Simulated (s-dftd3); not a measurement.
H$_{3}$N, charge -1, doublet, at the geometry of the source list (a state made from the parent by changing its charge; the spin is typed, not shown lowest); s-dftd3 1.4.0 with D3(bj) for b3lyp.

Here is a job for s-dftd3.
```
$ s-dftd3 mol.xyz --bj b3lyp --json dftd3.json --noedisp --grad

# file mol.xyz
4

N      0.00090000    -0.00390000     0.27590000
H     -0.58120000    -0.74240000    -0.10050000
H     -0.35390000     0.87610000    -0.07850000
H      0.93420000    -0.12990000    -0.09690000
```

What does s-dftd3 print? Leave out banner, timings and long lists.


```
-----------------------------------
 s i m p l e   D F T - D 3  v1.4.0
-----------------------------------

Rational (Becke-Johnson) damping: b3lyp-D3(BJ)
---------------------
  s6         1.0000
  s8         1.9889
  s9         0.0000
  a1         0.3981
  a2         4.4211
 alp        14.0000
--------------------

Dispersion energy:      -1.2191673143369E-03 Eh

Gradient norm:           1.0267730626366E-05 Eh/a0
--------------------------------------------------
     #    Z           dE/dx      dE/dy      dE/dz
--------------------------------------------------
     1    7 N    -5.721E-09  2.522E-08 -1.816E-06
     2    1 H    -3.570E-06 -4.582E-06  5.530E-07
     3    1 H    -2.172E-06  5.371E-06  6.882E-07
     4    1 H     5.748E-06 -8.150E-07  5.752E-07
--------------------------------------------------

Virial:
--------------------------------------------------
      component           x          y          z
--------------------------------------------------
          x       1.552E-05  1.111E-09 -5.528E-08
          y       1.111E-09  1.552E-05  2.357E-07
          z      -5.528E-08  2.357E-07 -1.260E-06
--------------------------------------------------

[Info] JSON dump of results written to 'dftd3.json'
```
